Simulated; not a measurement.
**C3H4S: harmonic frequencies at the relaxed geometry**

Wanted for C3H4S: harmonic frequencies at the relaxed geometry. SMILES: C#CCS.

All numbers are computed with an electronic-structure code, driven from Python. Level of theory: Hartree-Fock/6-31G*.

## 1. The structure

Bond lengths: C1–C2 1.141 Å, C2–C3 1.441 Å, C3–S4 1.757 Å, C1–H5 1.130 Å, C3–H6 1.114 Å, C3–H7 1.144 Å, S4–H8 1.312 Å. Angles: C1–C2–C3 178.8°, C2–C1–H5 177.4°, C2–C3–S4 115.2°, C2–C3–H6 110.4°, C2–C3–H7 110.8°, S4–C3–H6 109.3°, S4–C3–H7 106.4°, H6–C3–H7 104.1°, C3–S4–H8 99.4°.

No structure file is read: the coordinates are typed or built in the script.

## 2. The code

The input, c3h4s_freq.py:

```python
import warnings

import dft as az
from ase import Atoms
from ase.thermochemistry import IdealGasThermo
import numpy as np

GEOMETRY = '''
C    -0.82150    1.54610   -1.09280
C    -0.28640    0.77170   -0.44850
C     0.40510   -0.21600    0.34130
S    -0.33350   -1.81010    0.35750
H    -1.39510    2.30220   -1.70700
H     0.53140    0.14220    1.38850
H     1.47570   -0.36040   -0.03400
H     0.51650   -2.43290    1.13900
'''

warnings.simplefilter('ignore', az.DeckWarning)

c3h4s = az.Crystal.molecule()
for line in GEOMETRY.strip().splitlines():
    symbol, *xyz = line.split()
    c3h4s = c3h4s.atom(symbol, [float(v) for v in xyz])

model = c3h4s.calculation().basis(gaussian='6-31G*').functional('hf')
symbols = [site.symbol for site in c3h4s.cartesian_sites]
start = np.array([site.position_ang for site in c3h4s.cartesian_sites], dtype=float)
summary = model.relax(force_tolerance=0.003).run(threads=1, pin='off').report
end = np.array(summary['positions_ang'])

print('final positions (A) and the move of each atom')
for symbol, xyz, old in zip(symbols, end, start):
    print(f'{symbol:2s} {xyz[0]:10.5f} {xyz[1]:10.5f} {xyz[2]:10.5f}   {np.linalg.norm(xyz - old):7.4f}')

minimum = az.Crystal.molecule()
for symbol, xyz in zip(symbols, end):
    minimum = minimum.atom(symbol, xyz.tolist())
vibrating = (
    minimum.calculation()
    .basis(gaussian='6-31G*')
    .functional('hf')
    .phonons(temperatures=(298.15, 498.15, 100))
)
vib = vibrating.run(threads=1, pin='off').report['vibrations']
sums = vib['harmonic_sums']
modes = [m['omega_inv_cm'] for m in sums['modes_at_gamma'] if m['rigid_motion'] == 'no']
for number, w in enumerate(modes, start=1):
    print(f'mode {number:2d} {w:9.1f} 1/cm {w / 8065.544 * 1000:8.2f} meV')
print('imaginary modes:', sum(w < 0 for w in modes), ' zero-point energy:', round(sums['zero_point_energy_ev'], 4), 'eV')
gas = IdealGasThermo(vib_energies=[w / 8065.544 for w in modes if w > 0], geometry='linear' if len(modes) == 3 * len(symbols) - 5 else 'nonlinear',
                     atoms=Atoms(symbols, positions=end), symmetrynumber=1, spin=0.0)
print(f'H(298 K) - E = {gas.get_enthalpy(298.15, verbose=False):.4f} eV')
print(f'S(298 K, 1 bar) = {96485.33 * gas.get_entropy(298.15, 1e5, verbose=False):.1f} J/(mol K) with symmetry number 1')
```

## 3. The input behind the calls

The package turns the script's settings into the engine's input (first run):

```yaml
crystal:
  periodic: [false, false, false]
  atoms:
    - { symbol: C, position_ang: [-0.8215, 1.5461, -1.0928] }
    - { symbol: C, position_ang: [-0.2864, 0.7717, -0.4485] }
    - { symbol: C, position_ang: [0.4051, -0.216, 0.3413] }
    - { symbol: S, position_ang: [-0.3335, -1.8101, 0.3575] }
    - { symbol: H, position_ang: [-1.3951, 2.3022, -1.707] }
    - { symbol: H, position_ang: [0.5314, 0.1422, 1.3885] }
    - { symbol: H, position_ang: [1.4757, -0.3604, -0.034] }
    - { symbol: H, position_ang: [0.5165, -2.4329, 1.139] }
basis:
  gaussian:
    orbitals: "6-31G*"
hamiltonian:
  xc: hf
relax:
  f_tol: 0.003
```

## 4. The run

On the command line:

```bash
> python c3h4s_freq.py
```

The log of the run:

```text
final positions (A) and the move of each atom
C    -0.85773    1.55327   -1.10524    0.0390
C    -0.25850    0.77019   -0.44632    0.0280
C     0.47830   -0.19993    0.36620    0.0790
S    -0.38112   -1.81601    0.33983    0.0511
H    -1.39186    2.25101   -1.69257    0.0533
H     0.54618    0.15685    1.38482    0.0211
H     1.47924   -0.31632   -0.02630    0.0449
H     0.47770   -2.45626    1.12358    0.0478
mode  1     187.3 1/cm    23.23 meV
mode  2     217.9 1/cm    27.02 meV
mode  3     383.1 1/cm    47.50 meV
mode  4     499.3 1/cm    61.90 meV
mode  5     776.3 1/cm    96.25 meV
mode  6     797.6 1/cm    98.89 meV
mode  7     819.0 1/cm   101.55 meV
mode  8     971.1 1/cm   120.40 meV
mode  9     994.1 1/cm   123.25 meV
mode 10    1099.1 1/cm   136.27 meV
mode 11    1309.7 1/cm   162.38 meV
mode 12    1430.3 1/cm   177.34 meV
mode 13    1627.1 1/cm   201.74 meV
mode 14    2421.0 1/cm   300.17 meV
mode 15    2906.8 1/cm   360.39 meV
mode 16    3254.8 1/cm   403.55 meV
mode 17    3304.9 1/cm   409.76 meV
mode 18    3664.9 1/cm   454.38 meV
imaginary modes: 0  zero-point energy: 1.653 eV
H(298 K) - E = 1.8109 eV
S(298 K, 1 bar) = 295.2 J/(mol K) with symmetry number 1
```

Wall time 60 s (1 thread of Arm Neoverse V1, shared host); peak memory 0.25 GiB.

## 5. What changed from run to run

The engine's inputs for the other runs:

Run 2, against run 1:

```diff
@@ -4,8 +4,8 @@
-    - { symbol: C, position_ang: [-0.8215, 1.5461, -1.0928] }
-    - { symbol: C, position_ang: [-0.2864, 0.7717, -0.4485] }
-    - { symbol: C, position_ang: [0.4051, -0.216, 0.3413] }
-    - { symbol: S, position_ang: [-0.3335, -1.8101, 0.3575] }
-    - { symbol: H, position_ang: [-1.3951, 2.3022, -1.707] }
-    - { symbol: H, position_ang: [0.5314, 0.1422, 1.3885] }
-    - { symbol: H, position_ang: [1.4757, -0.3604, -0.034] }
-    - { symbol: H, position_ang: [0.5165, -2.4329, 1.139] }
+    - { symbol: C, position_ang: [-0.8577331226470274, 1.5532661176543798, -1.1052379374019157] }
+    - { symbol: C, position_ang: [-0.25850003137544036, 0.7701920760267156, -0.44632023828953654] }
+    - { symbol: C, position_ang: [0.4782958526498692, -0.199925131914517, 0.3661962540499742] }
+    - { symbol: S, position_ang: [-0.3811243893441002, -1.8160093414128577, 0.33983152446608267] }
+    - { symbol: H, position_ang: [-1.3918570162827248, 2.2510067333247115, -1.6925696969630906] }
+    - { symbol: H, position_ang: [0.5461835329966649, 0.15684773099336125, 1.38481664882021] }
+    - { symbol: H, position_ang: [1.4792358131770431, -0.3163221198917457, -0.026301139042763735] }
+    - { symbol: H, position_ang: [0.4776993608257159, -2.4562560647800473, 1.1235845843610397] }
@@ -17,2 +17,5 @@
-relax:
-  f_tol: 0.003
+phonons:
+  temperatures:
+    t_min: 298.15
+    t_max: 498.15
+    t_step: 100.0
```

Lines on the test bed's own set-up are left out of the output.

## 6. What each run gave

One row for each of the 2 runs:

```
run  kind of run  energy from run 2 (eV)  SCF cycles in all  CPU time (s)
  1   relaxation                  0.0000                 67            11
  2      phonons                  0.0000                299            49
```

## 7. Path of the relaxation of run 1

Step by step:

| step | E - E(step 1) (eV) | largest force component (eV/Å) |
| --- | --- | --- |
| 1 | 0.0000 | 6.2025 |
| 2 | -0.4192 | 1.1329 |
| 3 | -0.4500 | 0.3132 |
| 4 | -0.4516 | 0.2676 |
| 5 | -0.4535 | 0.1158 |
| 6 | -0.4543 | 0.0377 |
| 7 | -0.4544 | 0.0047 |
| 8 | -0.4544 | 0.0026 |

Step 1 is the start.

Before: Bond lengths: C1–C2 1.141 Å, C2–C3 1.441 Å, C3–S4 1.757 Å, C1–H5 1.130 Å, C3–H6 1.114 Å, C3–H7 1.144 Å, S4–H8 1.312 Å. Angles: C1–C2–C3 178.8°, C2–C1–H5 177.4°, C2–C3–S4 115.2°, C2–C3–H6 110.4°, C2–C3–H7 110.8°, S4–C3–H6 109.3°, S4–C3–H7 106.4°, H6–C3–H7 104.1°, C3–S4–H8 99.4°.

After: Bond lengths: C1–C2 1.186 Å, C2–C3 1.464 Å, C3–S4 1.831 Å, C1–H5 1.057 Å, C3–H6 1.081 Å, C3–H7 1.081 Å, S4–H8 1.327 Å. Angles: C1–C2–C3 179.8°, C2–C1–H5 180.0°, C2–C3–S4 109.9°, C2–C3–H6 109.6°, C2–C3–H7 109.6°, S4–C3–H6 109.5°, S4–C3–H7 109.5°, H6–C3–H7 108.6°, C3–S4–H8 96.5°.

## 8. Vibrations

Frequencies (cm⁻¹; negative: imaginary): 187, 218, 383, 499, 776, 798, 819, 971, 994, 1099, 1310, 1430, 1627, 2421, 2907, 3255, 3305, 3665.

## 9. Outcome

```
                             quantity        value
                        runs compared            2
     moves of the relaxation of run 1            7
               energy gained in run 1     0.454 eV
last largest force component of run 1  0.0026 eV/Å
                    highest frequency    3665 cm⁻¹
                      imaginary modes            0
                    zero-point energy     1.653 eV
```

The dearest, run 2 (phonons), took some 4.4 times as long as run 1 (relaxation). Run 1: After 7 moves the largest shift is 0.079 Å, of atom 3 (C). All frequencies are real, so the geometry is a minimum. The values are harmonic; measured fundamentals also hold anharmonic shifts, mostly downward for stretches. The frequencies are harmonic and unscaled, in a modest basis. The result belongs to the one conformer reached from this start, and soft torsions count as harmonic oscillators. The entropy takes a symmetry number of 1; a symmetric molecule's is lower by R ln(sigma).
